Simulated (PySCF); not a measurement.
## Proton affinities (298 K, kJ/mol) at the best site tried

Computed at ωB97X-D3(BJ)/def2-TZVP // PBE0-D3(BJ)/def2-SVP with PySCF (density fitting, grid level 2). Enthalpies at 298.15 K use unscaled PBE0-D3(BJ)/def2-SVP harmonic frequencies.

| molecule | value | site or products |
| --- | --- | --- |
| `F` (HF) | 493 | [H2F]+ |
| nitrogen molecule, `N#N` (N2) | 493 | `N#[NH+]` |
| `Br` (HBr) | 590 | [H2Br]+ |
| hydrogen peroxide, `OO` (H2O2) | 675 | `O[OH2+]` |
| propyne, `C#CC` (C3H4) | 763 | `C=[C+]C` |
| cyanic acid, `N#CO` (CHNO) | 775 | `[NH+]#CO` |
| `CC#CC` (C4H6) | 776 | `C[C+]=CC` |
| allene, `C=C=C` (C3H4) | 785 | `C=C[CH2+]` |
| dimethyl ether, `COC` (C2H6O) | 797 | `C[OH+]C` |
| cyclopentadiene, `C1=CCC=C1` (C5H6) | 854 | `C1=CCC[CH+]1` |
| cyclopropylamine, `NC1CC1` (C3H7N) | 919 | `[NH3+]C1CC1` |

Gas phase, one low conformer a species, no spin-orbit coupling; the best conformer of a species may have been missed, which can turn small differences round.

Run times: 11 timed runs behind this (inputs of 2 to 11 atoms) needed 2.9 s to 12 min of wall time each (median 98 s), on one thread of various AMD EPYC, Arm Neoverse and Intel Xeon processors. The hosts were shared, so the times are rough.
